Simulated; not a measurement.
**AlNH4 (triplet): inputs that go wrong at distance Al1–H4 along a hydrogen transfer = 1.475 Å**

2 inputs are run for AlNH4 (triplet) as typed; the log has to tell whether the result can be used and what must change.

Program: an electronic-structure code, Gaussian basis. Level of theory: the settings change from run to run. These are calculated values, not measurements.

## 1. The system

The geometry derives from fragments relaxed apart (PBE0/def2-TZVP) and kept rigid, so it is no stationary point. A hydrogen atom is moved between rigid fragments.

6 atoms, charge 0, spin multiplicity 3.

Atoms are counted from 1 here; the program's logs count them from 0.

Bond lengths: Al1–H2 1.586 Å, Al1–H3 1.586 Å, Al1–H4 1.475 Å, N5–H6 1.040 Å. Angles: H2–Al1–H3 120.0°, H2–Al1–H4 120.0°, H3–Al1–H4 120.0°.

## 2. Input 1

Input file in.yaml:

```yaml
crystal:
  periodic: [false, false, false]
  atoms:
    - {symbol: Al, position_ang: [-1.140146, 0.022483, 0.000000]}
    - {symbol: H, position_ang: [-1.933070, 1.395868, 0.000000]}
    - {symbol: H, position_ang: [-1.933070, -1.350901, 0.000000]}
    - {symbol: H, position_ang: [0.334854, 0.022483, 0.000000]}
    - {symbol: N, position_ang: [2.267854, 0.022483, 0.000000]}
    - {symbol: H, position_ang: [2.536935, -0.981743, 0.000000]}
basis:
  gaussian: {orbitals: cc-pVDZ}
magnetization: {spin_polarized: false, initial_magnetization: 2}
correlation: {method: fic_mrcisd_q, electrons: all, active_space: {window: {electrons: 4, orbitals: 4}, states: [{multiplicity: 4, weights: [-1, 1]}]}}
```

The run is started by

```bash
$ dft run in.yaml --threads 1 --pin off --events-out ev --progress --plain --max-ram 2393MiB
```

Log:

```text
Error: set 0 asks for 2 states and needs as many positive weights; it has [-1.0, 1.0]
```

It took 0.03 s on 1 thread of Arm Neoverse V1, shared host.

**Diagnosis.** The run was refused. The states' weights or spin are impossible. Cure: give positive weights and a multiplicity that fits.

## 3. Input 2

Input file in.yaml:

```yaml
crystal:
  periodic: [false, false, false]
  atoms:
    - {symbol: Al, position_ang: [-1.140146, 0.022483, 0.000000]}
    - {symbol: H, position_ang: [-1.933070, 1.395868, 0.000000]}
    - {symbol: H, position_ang: [-1.933070, -1.350901, 0.000000]}
    - {symbol: H, position_ang: [0.334854, 0.022483, 0.000000]}
    - {symbol: N, position_ang: [2.267854, 0.022483, 0.000000]}
    - {symbol: H, position_ang: [2.536935, -0.981743, 0.000000]}
basis:
  gaussian: {orbitals: def2-SVP}
magnetization: {spin_polarized: false, initial_magnetization: 2}
correlation: {method: sc_nevpt2, electrons: outside_noble_gas}
```

The command is unchanged.

Log:

```text
Error: this correlation method needs an active space: name one as the reference
```

Wall time 0.03 s (1 thread of Arm Neoverse V1, shared host).

**Diagnosis.** The run was refused. This method needs an active space and has none. Fix: add an active_space block.

## 4. How the runs ended

```
input                  level    ended                                           cause    time
    1  MRCISD+Q(4,4)/cc-pVDZ  refused      the states' weights or spin are impossible  0.03 s
    2   'sc_nevpt2'/def2-SVP  refused  this method needs an active space and has none  0.03 s
```

2 refused.
